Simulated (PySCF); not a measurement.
Structure elucidation problem

Molecular formula: C$_{5}$H$_{8}$O. Simulated spectra:

¹H NMR (600 MHz, computed): δ 5.26 (quint, J = 8.2 Hz, 1H), 4.91 (dt, J = 8.2, 2.5 Hz, 2H), 4.25 (dt, J = 8.1, 2.5 Hz, 2H), 3.44 (s, 3H).

¹³C{¹H} NMR (computed): δ 221.7 (C), 93.1 (CH), 77.6 (CH2), 76.4 (CH2), 58.3 (CH3).

Level of theory: shielding tensors at PBE0/pcSseg-1 (GIAO), geometry from GFN2-xTB, spin–spin couplings from B3LYP/pcJ-1 (without the spin–dipole term), in PySCF 2.14.0 with density-fitted response routines (no relativistic terms, one computed conformer, isolated molecule, rapidly exchanging positions averaged).

References, each an isolated molecule treated in the same way: ¹H (σref 31.72) and ¹³C (σref 186.93) vs TMS.

Problem. Choose the structure that fits.
A. C=C=CCOC
B. C1C[C@@H]2O[C@@H]2C1
C. C=C(C=O)CC
D. C=C/C=C/OC
E. OCCC1=CC1

Solution. A. 

- Rings plus π bonds: 2 (no ring in the answer).
- 5 carbon signals for 5 carbons: no two carbons are equivalent.
- Carbon types of the structure: 1 × C, 1 × CH, 2 × CH2, 1 × CH3, which accounts for all hydrogens.
- δC 221.7: central carbon of an allene; the central sp carbon of an allene is among the most deshielded carbons of hydrocarbons.
- δC 93.1, 77.6: terminal carbon of a cumulated C=C=C unit.
- δC 76.4: allylic sp3 CH2 bonded to O; the inductive effect lowers its shielding.
- δC 58.3: methyl carbon bonded to O; deshielded by the electronegative neighbour.
- δH 3.44: hydrogen on a methyl carbon bonded to O; its carbon carries O, which withdraws density.
- The protons at 5.26 and 4.25 share a coupling of 8.1 Hz (vicinal).

The others: OCCC1=CC1 has carbons computed at 127.8, 113.9, 62.0, 35.2, 6.5, with a different DEPT pattern; C=C/C=C/OC would give 6 signals for carbon-bound and other non-exchanging H, not 4; C=C(C=O)CC would give 5 signals for carbon-bound and other non-exchanging H, not 4; C1C[C@@H]2O[C@@H]2C1 would give 3 carbon signals, not 5.

Splittings below 1 Hz are ignored in the labels, and close J values are merged. Unscaled 3J(H,H) at this level run about 10 % above measured values. Shifts are as computed. Against solution values, carbons near 30 ppm lie about +3 ppm off and those near 130 ppm about +5 ppm. Of 1211 compounds with measured shifts, 218 miss one by over three times the rms of a fit or turn the order of signals round; such compounds aren't used in these exercises. Couplings across =CH–CH2 type bonds come from one rotamer and its mirror image, and can be 1–2 Hz further off.

Wall time of the runs with 14 atoms in the input: PBE0/pcSseg-1 NMR shielding (5 runs), 10 to 20 s each; B3LYP/pcJ-1 indirect spin-spin coupling, 28 s. They ran on one thread of Arm Neoverse V1 (where recorded). Each time covers all that its run computed. Some hosts were shared, so the times are rough.
